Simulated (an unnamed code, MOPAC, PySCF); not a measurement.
Gas-phase reaction in SMILES: c1ccoc1 → [c]1ccco1 + H atom (the C-H bond breaks)

Wanted: bond dissociation energy (enthalpy at 298 K), in kcal/mol. Set-up: non-relativistic; dispersion terms only where a functional's name holds one; spin-orbit terms left out; six Cartesian d functions in 6-31G* and its kin unless marked 5d; 6-311+G** with 5d; open shells spin-unrestricted. First-principles rows: single points at B3LYP-D3(BJ) geometries (unnamed code), with unscaled harmonic terms from B3LYP/6-31G* at its own minima. Semi-empirical rows: MOPAC heats of formation at their own minima for 298 K.

```json
[
 {"level": "PM3", "program": "MOPAC", "bond dissociation energy (enthalpy at 298 K) (kcal/mol)": "117.5"},
 {"level": "BP86/def2-SVP", "program": "PySCF", "bond dissociation energy (enthalpy at 298 K) (kcal/mol)": "118.2"},
 {"level": "B3LYP/STO-3G", "program": "unnamed code", "bond dissociation energy (enthalpy at 298 K) (kcal/mol)": "141.3"},
 {"level": "B3LYP/6-31G*", "program": "unnamed code", "bond dissociation energy (enthalpy at 298 K) (kcal/mol)": "118.2"},
 {"level": "B3LYP/6-31+G*", "program": "unnamed code", "bond dissociation energy (enthalpy at 298 K) (kcal/mol)": "118.3"},
 {"level": "M06-2X/6-311+G**", "program": "PySCF", "bond dissociation energy (enthalpy at 298 K) (kcal/mol)": "118.1"},
 {"level": "r2SCAN-D4/def2-TZVPD", "program": "unnamed code + dftd4", "bond dissociation energy (enthalpy at 298 K) (kcal/mol)": "114.8"},
 {"level": "B3LYP/def2-TZVPD", "program": "unnamed code", "bond dissociation energy (enthalpy at 298 K) (kcal/mol)": "118.4"}
]
```

No value to compare with is used here. The 6 habitual levels span 117.5 (PM3) to 141.3 kcal/mol (B3LYP/STO-3G); r2SCAN-D4/def2-TZVPD gives 114.8.

The levels are drawn from those run, B3LYP/6-31G* more often than the rest, none by its result; runs whose electronic state is in doubt are left out.
